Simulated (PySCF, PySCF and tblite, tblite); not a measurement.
# 2-methyl-1,3-dioxolane (C₄H₈O₂): a scan of pseudorotation, part 3 of 3

PySCF and tblite. Atoms count from 0. Earlier steps stand in the parts before.

## 15. Couplings, coordinate held at 72: B3LYP/6-31G*+pcJ-1

What the job is given:

```
{"job": {"kind": "j", "xc": "B3LYP", "basis": {"default": "6-31G*", "H": "pcJ-1"}, "nuclei": ["H"], "every": 4, "pop": false}, "charge": 0, "multiplicity": 1}
C      2.075078    -0.023415     0.003771
C      0.616153     0.014169     0.415338
O     -0.064328    -1.135287    -0.038031
C     -1.409657    -0.769381    -0.267362
C     -1.407730     0.772445    -0.174155
O     -0.040919     1.108801    -0.166839
H      2.561013     0.891654     0.327150
H      2.137994    -0.105461    -1.077171
H      2.555826    -0.882350     0.460847
H      0.526261     0.073820     1.522712
H     -1.698810    -1.132630    -1.257003
H     -2.062195    -1.218675     0.489621
H     -1.890373     1.105343     0.755337
H     -1.876384     1.263770    -1.026178
```

The log of the run:

```text
coarse grid: 11480 points
cycle   1  E = -307.6008492262  dE =  8.443e-01  |g| = 8.043e-01  |ddm| = 3.177e+00
cycle   2  E = -307.4541810220  dE =  1.467e-01  |g| = 1.199e+00  |ddm| = 1.614e+00
cycle   3  E = -307.7241728764  dE = -2.700e-01  |g| = 8.930e-02  |ddm| = 1.047e+00
cycle   4  E = -307.7256550502  dE = -1.482e-03  |g| = 3.445e-02  |ddm| = 8.590e-02
cycle   5  E = -307.7259411992  dE = -2.861e-04  |g| = 5.939e-03  |ddm| = 2.978e-02
cycle   6  E = -307.7259488062  dE = -7.607e-06  |g| = 9.721e-04  |ddm| = 5.019e-03
final grid: 110224 points
cycle   7  E = -307.6766255850  dE = -3.143e-05  |g| = 6.207e-03  |ddm| = 1.849e-02
cycle   8  E = -307.6766205510  dE =  5.034e-06  |g| = 7.989e-03  |ddm| = 1.034e-02
cycle   9  E = -307.6766346436  dE = -1.409e-05  |g| = 8.997e-04  |ddm| = 5.731e-03
cycle  10  E = -307.6766347997  dE = -1.561e-07  |g| = 1.598e-04  |ddm| = 8.652e-04
cycle  11  E = -307.6766348047  dE = -5.013e-09  |g| = 2.497e-05  |ddm| = 1.389e-04
cycle  12  E = -307.6766348048  dE = -9.209e-11  |g| = 1.423e-05  |ddm| = 2.975e-05
converged SCF energy = -307.6766348048

Indirect spin-spin couplings (Hz)
  i      j    bonds     total        FC       PSO       DSO        SD
  6 H    7 H    2    -13.549   -13.069     2.088    -2.568         -
  6 H    8 H    2    -13.884   -13.369     2.223    -2.738         -
  6 H    9 H    3      1.899     1.907     0.212    -0.220         -
  6 H   10 H    5     -0.410     0.052     1.000    -1.462         -
  6 H   11 H    5     -0.173     0.295     1.035    -1.503         -
  6 H   12 H    5     -0.338    -0.003     0.719    -1.054         -
  6 H   13 H    5     -0.227     0.156     0.849    -1.233         -
  7 H    8 H    2    -13.593   -13.113     2.090    -2.569         -
  7 H    9 H    3      9.907    10.812     1.852    -2.757         -
  7 H   11 H    5     -0.326     0.151     1.053    -1.530         -
  7 H   12 H    5     -0.259     0.238     1.097    -1.594         -
  7 H   13 H    5     -0.263    -0.019     0.457    -0.701         -
  8 H    9 H    3      2.417     2.401     0.161    -0.144         -
  8 H   10 H    5     -0.312     0.065     0.825    -1.202         -
  8 H   11 H    5     -0.362    -0.006     0.783    -1.140         -
  8 H   12 H    5     -0.404     0.022     0.936    -1.362         -
  8 H   13 H    5     -0.247     0.249     1.086    -1.581         -
  9 H   10 H    4     -0.888    -0.140     1.618    -2.367         -
  9 H   11 H    4      0.395     0.467     0.064    -0.137         -
  9 H   12 H    4      0.396     0.191    -0.528     0.734         -
  9 H   13 H    4     -1.404    -0.668     1.521    -2.256         -
 10 H   11 H    2     -6.846    -6.410     1.769    -2.206         -
 10 H   12 H    3      7.783     8.556     1.510    -2.283         -
 10 H   13 H    3      8.924     8.743    -0.157     0.338         -
 11 H   12 H    3      9.861     9.593    -0.322     0.590         -
 11 H   13 H    3      3.025     3.624     1.230    -1.829         -
 12 H   13 H    2     -8.075    -7.631     1.765    -2.209         -
```

Run time: 23 s. Hardware: 1 thread of Intel Xeon at 2.70GHz, shared host; peak memory 0.81 GiB.

This run: HOMO -6.97 eV, LUMO 1.37 eV; dipole 1.19 D.

## 16. Couplings, coordinate held at 144: B3LYP/6-31G*+pcJ-1

What the job is given:

```
{"job": {"kind": "j", "xc": "B3LYP", "basis": {"default": "6-31G*", "H": "pcJ-1"}, "nuclei": ["H"], "every": 4, "pop": false}, "charge": 0, "multiplicity": 1}
C      2.029529     0.037534    -0.039745
C      0.614605    -0.098328     0.499210
O     -0.071893    -1.113340    -0.182884
C     -1.430619    -0.745084    -0.176250
C     -1.367051     0.785354    -0.262960
O     -0.120849     1.101691     0.324366
H      2.519969     0.869529     0.454824
H      1.991911     0.221905    -1.109492
H      2.577677    -0.879982     0.148229
H      0.641689    -0.322411     1.586296
H     -1.918753    -1.215965    -1.028224
H     -1.913792    -1.066028     0.757727
H     -2.164501     1.283213     0.293004
H     -1.378729     1.125800    -1.305936
```

The log of the run:

```text
coarse grid: 11480 points
cycle   1  E = -307.6005129857  dE =  8.389e-01  |g| = 8.023e-01  |ddm| = 3.177e+00
cycle   2  E = -307.4610237183  dE =  1.395e-01  |g| = 1.183e+00  |ddm| = 1.578e+00
cycle   3  E = -307.7232905217  dE = -2.623e-01  |g| = 8.894e-02  |ddm| = 1.012e+00
cycle   4  E = -307.7247522521  dE = -1.462e-03  |g| = 3.421e-02  |ddm| = 8.477e-02
cycle   5  E = -307.7250341599  dE = -2.819e-04  |g| = 5.975e-03  |ddm| = 2.988e-02
cycle   6  E = -307.7250419330  dE = -7.773e-06  |g| = 8.639e-04  |ddm| = 5.108e-03
final grid: 110224 points
cycle   7  E = -307.6764987049  dE = -3.184e-05  |g| = 6.262e-03  |ddm| = 1.901e-02
cycle   8  E = -307.6764935252  dE =  5.180e-06  |g| = 8.065e-03  |ddm| = 1.054e-02
cycle   9  E = -307.6765079739  dE = -1.445e-05  |g| = 8.876e-04  |ddm| = 5.833e-03
cycle  10  E = -307.6765081241  dE = -1.502e-07  |g| = 1.675e-04  |ddm| = 8.553e-04
cycle  11  E = -307.6765081295  dE = -5.435e-09  |g| = 2.765e-05  |ddm| = 1.452e-04
cycle  12  E = -307.6765081296  dE = -9.732e-11  |g| = 1.746e-05  |ddm| = 3.371e-05
converged SCF energy = -307.6765081296

Indirect spin-spin couplings (Hz)
  i      j    bonds     total        FC       PSO       DSO        SD
  6 H    7 H    2    -13.509   -13.038     2.083    -2.554         -
  6 H    8 H    2    -13.855   -13.348     2.216    -2.722         -
  6 H    9 H    3      2.019     2.027     0.231    -0.239         -
  6 H   10 H    5     -0.171     0.325     1.085    -1.582         -
  6 H   11 H    5     -0.442    -0.005     0.965    -1.401         -
  6 H   12 H    5     -0.220     0.177     0.895    -1.292         -
  6 H   13 H    5     -0.341    -0.030     0.639    -0.949         -
  7 H    8 H    2    -13.447   -12.978     2.076    -2.546         -
  7 H    9 H    3      9.973    10.878     1.855    -2.761         -
  7 H   10 H    5     -0.246    -0.020     0.426    -0.652         -
  7 H   11 H    5     -0.277     0.220     1.106    -1.603         -
  7 H   12 H    5     -0.404     0.045     0.966    -1.416         -
  8 H    9 H    3      2.179     2.151     0.165    -0.138         -
  8 H   10 H    5     -0.243     0.135     0.838    -1.216         -
  8 H   11 H    5     -0.358     0.009     0.806    -1.173         -
  8 H   12 H    5      0.196     0.703     1.125    -1.632         -
  8 H   13 H    5     -0.535    -0.125     0.870    -1.280         -
  9 H   10 H    4     -1.443    -0.712     1.503    -2.234         -
  9 H   11 H    4      0.335     0.172    -0.450     0.614         -
  9 H   12 H    4     -0.416    -0.048     0.720    -1.088         -
  9 H   13 H    4      0.181     0.947     1.669    -2.435         -
 10 H   11 H    2     -8.252    -7.797     1.767    -2.222         -
 10 H   12 H    3      0.609     1.092     1.034    -1.517         -
 10 H   13 H    3      6.877     6.724    -0.110     0.263         -
 11 H   12 H    3      7.338     7.169    -0.140     0.309         -
 11 H   13 H    3      9.962    10.835     1.676    -2.549         -
 12 H   13 H    2     -6.629    -6.190     1.761    -2.200         -
```

Run time: 22 s. Hardware: 1 thread of Intel Xeon at 2.70GHz, shared host; peak memory 0.8 GiB.

In short: HOMO -6.80 eV, LUMO 1.40 eV; dipole 1.12 D.

## 17. Couplings, coordinate held at 216: B3LYP/6-31G*+pcJ-1

What the job is given:

```
{"job": {"kind": "j", "xc": "B3LYP", "basis": {"default": "6-31G*", "H": "pcJ-1"}, "nuclei": ["H"], "every": 4, "pop": false}, "charge": 0, "multiplicity": 1}
C      1.845478     0.068865    -0.162543
C      0.613703    -0.117538     0.725463
O     -0.149651    -1.223508     0.281618
C     -1.395221    -0.755847    -0.195393
C     -1.225858     0.767976    -0.241842
O     -0.230274     1.005212     0.727403
H      2.431616     0.906607     0.203733
H      1.541176     0.261368    -1.188201
H      2.441976    -0.837847    -0.135320
H      0.929338    -0.290593     1.765826
H     -1.595496    -1.196831    -1.174586
H     -2.186025    -1.047516     0.507151
H     -2.121358     1.315940     0.049376
H     -0.895069     1.102556    -1.234543
```

The log of the run:

```text
coarse grid: 11480 points
cycle   1  E = -307.5998701448  dE =  8.329e-01  |g| = 7.999e-01  |ddm| = 3.182e+00
cycle   2  E = -307.4689174030  dE =  1.310e-01  |g| = 1.164e+00  |ddm| = 1.533e+00
cycle   3  E = -307.7217141383  dE = -2.528e-01  |g| = 9.357e-02  |ddm| = 9.746e-01
cycle   4  E = -307.7233512566  dE = -1.637e-03  |g| = 3.521e-02  |ddm| = 8.934e-02
cycle   5  E = -307.7236485478  dE = -2.973e-04  |g| = 6.195e-03  |ddm| = 3.123e-02
cycle   6  E = -307.7236567982  dE = -8.250e-06  |g| = 1.043e-03  |ddm| = 5.442e-03
final grid: 110224 points
cycle   7  E = -307.6745578954  dE = -3.234e-05  |g| = 6.825e-03  |ddm| = 2.050e-02
cycle   8  E = -307.6745505087  dE =  7.387e-06  |g| = 9.117e-03  |ddm| = 1.176e-02
cycle   9  E = -307.6745687038  dE = -1.820e-05  |g| = 9.812e-04  |ddm| = 6.730e-03
cycle  10  E = -307.6745688904  dE = -1.866e-07  |g| = 1.772e-04  |ddm| = 9.409e-04
cycle  11  E = -307.6745688962  dE = -5.866e-09  |g| = 4.768e-05  |ddm| = 1.611e-04
cycle  12  E = -307.6745688965  dE = -2.889e-10  |g| = 2.768e-05  |ddm| = 5.554e-05
converged SCF energy = -307.6745688965

Indirect spin-spin couplings (Hz)
  i      j    bonds     total        FC       PSO       DSO        SD
  6 H    7 H    2    -12.981   -12.545     2.040    -2.476         -
  6 H    8 H    2    -13.531   -13.037     2.190    -2.684         -
  6 H    9 H    3      2.194     2.168     0.192    -0.166         -
  6 H   10 H    5     -0.483    -0.038     0.970    -1.415         -
  6 H   11 H    5     -0.214     0.291     1.152    -1.657         -
  7 H    8 H    2    -13.923   -13.511     2.019    -2.431         -
  7 H    9 H    3     10.661    11.579     1.837    -2.755         -
  7 H   11 H    5     -0.465     0.012     1.048    -1.525         -
  7 H   12 H    5     -0.459    -0.067     0.814    -1.206         -
  7 H   13 H    5      0.649     0.019    -1.536     2.166         -
  8 H    9 H    3      2.164     2.162     0.243    -0.241         -
  8 H   10 H    5     -0.268    -0.007     0.529    -0.790         -
  8 H   11 H    5     -0.407     0.052     1.052    -1.511         -
  8 H   12 H    5     -0.331     0.224     1.213    -1.767         -
  8 H   13 H    5     -0.467    -0.158     0.673    -0.982         -
  9 H   10 H    4     -0.978    -0.213     1.641    -2.406         -
  9 H   11 H    4     -0.586    -0.235     0.649    -1.000         -
  9 H   12 H    4     -1.421    -0.804     1.323    -1.940         -
  9 H   13 H    4     -0.826    -0.028     1.602    -2.400         -
 10 H   11 H    2     -6.782    -6.342     1.756    -2.196         -
 10 H   12 H    3      0.809     1.306     1.045    -1.542         -
 10 H   13 H    3      7.514     7.332    -0.196     0.378         -
 11 H   12 H    3      7.414     7.250    -0.134     0.298         -
 11 H   13 H    3      9.954    10.812     1.640    -2.498         -
 12 H   13 H    2     -8.129    -7.701     1.727    -2.155         -
```

Run time: 25 s. Hardware: 1 thread of Intel Xeon at 2.70GHz, shared host; peak memory 0.81 GiB.

This run: HOMO -6.79 eV, LUMO 1.27 eV; dipole 1.21 D.

## 18. Couplings, coordinate held at 288: B3LYP/6-31G*+pcJ-1

What the job is given:

```
{"job": {"kind": "j", "xc": "B3LYP", "basis": {"default": "6-31G*", "H": "pcJ-1"}, "nuclei": ["H"], "every": 4, "pop": false}, "charge": 0, "multiplicity": 1}
C      1.761770    -0.020309    -0.208000
C      0.615298     0.053030     0.804727
O     -0.227403    -1.068286     0.751405
C     -1.214106    -0.778876    -0.213689
C     -1.307966     0.760835    -0.198920
O     -0.205864     1.177289     0.583326
H      2.383988     0.863477    -0.105568
H      1.371668    -0.062215    -1.221633
H      2.354880    -0.909338    -0.015363
H      1.020759     0.119242     1.822456
H     -0.916144    -1.151826    -1.202304
H     -2.138289    -1.269391     0.093809
H     -2.221642     1.117695     0.284075
H     -1.243179     1.184794    -1.207396
```

The log of the run:

```text
coarse grid: 11480 points
cycle   1  E = -307.5979657039  dE =  8.346e-01  |g| = 8.005e-01  |ddm| = 3.189e+00
cycle   2  E = -307.4671989890  dE =  1.308e-01  |g| = 1.164e+00  |ddm| = 1.522e+00
cycle   3  E = -307.7197636972  dE = -2.526e-01  |g| = 9.622e-02  |ddm| = 9.699e-01
cycle   4  E = -307.7215162965  dE = -1.753e-03  |g| = 3.581e-02  |ddm| = 9.244e-02
cycle   5  E = -307.7218235448  dE = -3.072e-04  |g| = 6.200e-03  |ddm| = 3.179e-02
cycle   6  E = -307.7218318524  dE = -8.308e-06  |g| = 8.221e-04  |ddm| = 5.405e-03
final grid: 110224 points
cycle   7  E = -307.6734165959  dE = -3.436e-05  |g| = 6.771e-03  |ddm| = 1.991e-02
cycle   8  E = -307.6734088083  dE =  7.788e-06  |g| = 9.200e-03  |ddm| = 1.167e-02
cycle   9  E = -307.6734272114  dE = -1.840e-05  |g| = 9.413e-04  |ddm| = 6.693e-03
cycle  10  E = -307.6734273831  dE = -1.717e-07  |g| = 1.899e-04  |ddm| = 9.300e-04
cycle  11  E = -307.6734273902  dE = -7.075e-09  |g| = 2.709e-05  |ddm| = 1.685e-04
cycle  12  E = -307.6734273903  dE = -1.132e-10  |g| = 1.366e-05  |ddm| = 3.083e-05
converged SCF energy = -307.6734273903

Indirect spin-spin couplings (Hz)
  i      j    bonds     total        FC       PSO       DSO        SD
  6 H    7 H    2    -13.782   -13.383     2.003    -2.401         -
  6 H    8 H    2    -13.654   -13.168     2.173    -2.660         -
  6 H    9 H    3      2.590     2.565     0.196    -0.171         -
  6 H   10 H    5     -0.519    -0.187     0.746    -1.078         -
  6 H   11 H    5     -0.566    -0.005     1.241    -1.802         -
  6 H   12 H    5     -0.256     0.215     1.069    -1.540         -
  6 H   13 H    5     -0.200    -0.042     0.293    -0.450         -
  7 H    8 H    2    -13.306   -12.895     2.011    -2.422         -
  7 H    9 H    3     10.980    11.904     1.825    -2.749         -
  7 H   10 H    5      0.714     0.078    -1.539     2.175         -
  7 H   11 H    5     -0.433    -0.019     0.866    -1.280         -
  7 H   12 H    5     -0.502    -0.049     0.960    -1.412         -
  7 H   13 H    5      0.441     0.069    -0.946     1.318         -
  8 H    9 H    3      2.018     2.019     0.242    -0.243         -
  8 H   12 H    5     -0.398     0.143     1.224    -1.766         -
  8 H   13 H    5     -0.555    -0.174     0.842    -1.223         -
  9 H   10 H    4     -1.139    -0.345     1.580    -2.375         -
  9 H   11 H    4     -1.373    -0.742     1.342    -1.973         -
  9 H   12 H    4     -1.210    -0.665     1.113    -1.658         -
  9 H   13 H    4     -1.010    -0.229     1.624    -2.406         -
 10 H   11 H    2     -7.864    -7.447     1.720    -2.137         -
 10 H   12 H    3      7.650     8.412     1.470    -2.232         -
 10 H   13 H    3      9.671     9.415    -0.355     0.611         -
 11 H   12 H    3      9.318     9.123    -0.203     0.397         -
 11 H   13 H    3      3.219     3.826     1.221    -1.828         -
 12 H   13 H    2     -6.875    -6.451     1.739    -2.163         -
```

Wall time 31 s (1 thread of Intel Xeon at 2.70GHz, shared host); peak memory 0.81 GiB.

Key values: HOMO -6.90 eV, LUMO 1.17 eV; dipole 1.35 D.

## 19. The scan in numbers

What the job is given:

```
{"job": {"smiles": "CC1OCCO1", "charge": 0, "mult": 1, "motion": "pseudorotation", "what": "5-membered ring", "atoms": [1, 2, 3, 4, 5], "ring": [1, 2, 3, 4, 5], "study": "scan", "drives": [{"terms": [["phase", [1, 2, 3, 4, 5], 1]], "values": [0, 18, 36, 54, 72, 90, 108, 126, 144, 162, 180, 198, 216, 234, 252, 270, 288, 306, 324, 342], "periodic": true}], "seed": 497, "jobs": [{"kind": "nmr", "xc": "PBE0", "basis": "pcSseg-1", "every": 2}, {"kind": "j", "xc": "B3LYP", "basis": {"default": "6-31G*", "H": "pcJ-1"}, "nuclei": ["H"], "every": 4}], "xc": "PBE0", "basis": "pcSseg-1", "kind": "scan"}, "charge": 0, "multiplicity": 1}
C      1.743183     0.025208    -0.214027
C      0.612573     0.023082     0.818880
O     -0.205523    -1.115639     0.713143
C     -1.241121    -0.796033    -0.192146
C     -1.266663     0.748320    -0.216798
O     -0.242137     1.130604     0.676769
H      2.339018     0.924614    -0.090205
H      1.335997     0.003565    -1.221717
H      2.366990    -0.850813    -0.063518
H      1.030346     0.046394     1.833172
H     -1.031204    -1.210953    -1.185794
H     -2.166112    -1.231220     0.190637
H     -2.205596     1.164732     0.152979
H     -1.070429     1.137666    -1.223541
```

The log of the run:

```text
coordinate    xTB      DFT (kcal/mol)
     0.00    0.376    0.637
    18.00    0.382        -
    36.00    0.350    0.192
    54.00    0.292        -
    72.00    0.236    0.000
    90.00    0.231        -
   108.00    0.232    0.032
   126.00    0.298        -
   144.00    0.354    0.214
   162.00    0.387        -
   180.00    0.372    0.641
   198.00    0.335        -
   216.00    0.295    1.127
   234.00    0.222        -
   252.00    0.080    1.407
   270.00    0.000        -
   288.00    0.076    1.419
   306.00    0.215        -
   324.00    0.301    1.129
   342.00    0.347        -
```

Shieldings (ppm) of atoms that vary much, hydrogens weighed ten times:

| coordinate (°) | DFT energy (kcal/mol) | O5 | O2 | H9 | H8 | H6 |
| --- | --- | --- | --- | --- | --- | --- |
| 0.0 | 0.64 | 249.7 | 254.7 | 26.03 | 30.47 | 30.46 |
| 36.0 | 0.19 | 238.0 | 255.8 | 26.29 | 30.29 | 30.35 |
| 72.0 | 0.00 | 234.6 | 245.0 | 26.63 | 30.26 | 30.28 |
| 108.0 | 0.03 | 245.1 | 235.2 | 26.61 | 30.29 | 30.26 |
| 144.0 | 0.21 | 255.5 | 238.4 | 26.29 | 30.36 | 30.29 |
| 180.0 | 0.64 | 254.9 | 249.8 | 26.03 | 30.46 | 30.47 |
| 216.0 | 1.13 | 250.4 | 257.5 | 25.88 | 30.63 | 30.69 |
| 252.0 | 1.41 | 248.4 | 254.3 | 25.90 | 30.79 | 30.83 |
| 288.0 | 1.42 | 254.6 | 248.0 | 25.90 | 30.84 | 30.77 |
| 324.0 | 1.13 | 257.8 | 248.9 | 25.89 | 30.71 | 30.61 |


| coordinate (°) | H11–H13 | H10–H12 | H11–H12 | H10–H13 | H9–H11 | H9–H13 |
| --- | --- | --- | --- | --- | --- | --- |
| 0.0 | 0.1 | 10.1 | 6.0 | 5.9 | -1.2 | -1.3 |
| 72.0 | 3.0 | 7.8 | 9.9 | 8.9 | 0.4 | -1.4 |
| 144.0 | 10.0 | 0.6 | 7.3 | 6.9 | 0.3 | 0.2 |
| 216.0 | 10.0 | 0.8 | 7.4 | 7.5 | -0.6 | -0.8 |
| 288.0 | 3.2 | 7.7 | 9.3 | 9.7 | -1.4 | -1.0 |

## 20. Results

This closing draws on all 3 parts.

| quantity | value |
| --- | --- |
| energy range along the scan | DFT 1.42, xTB 0.39 kcal/mol |
| range of σ(O5) | 234.6 to 257.8 ppm |

In words: The coupling H11–H13 swings from 0.1 to 10.0 Hz along the coordinate. The DFT energy changes by 1.42 kcal/mol over the points computed, against kT of 0.59 kcal/mol at 298 K.
